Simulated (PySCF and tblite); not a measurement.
1,3-Pentadiene, (E)-, C₅H₈, numbered as in [CH2:1]=[CH:2]/[CH:3]=[CH:4]/[CH3:5].

Free energies: TPSS-D3(BJ)/def2-TZVP on PBE0-D3(BJ)/def2-SVP structures plus GFN2-xTB thermal terms, symmetry and mirror images included. Conformers within 3 kcal/mol (GFN2-xTB free energy) were kept, 3 at most. GIAO shieldings: PBE0/pcSseg-1. Shifts are against TMS (¹H), TMS (¹³C) at the same level. Programs: PySCF with density fitting and tblite.

Torsions listed: C1–C2–C3–C4. Of a mirror pair one member is shown.

```
conformer  shape  weight %  dipole D
        1   180°      99.3      0.68
        2    29°       0.7      0.56
```

Question: How does the computed dipole moment compare with the measured one in the gas phase?

Answer: Computed: 0.68 D in the leading conformer, 0.68 D as root mean square over the ensemble. Measured: 0.582 D (NIST CCCBDB Release 22 (SRD 101), experimental dipoles), which may belong to one conformer.

Run time: the run behind this (13 atoms in its input) needed 2.2 min of wall time on one thread of Arm Neoverse V1. The host was shared with other jobs, which can slow a run.
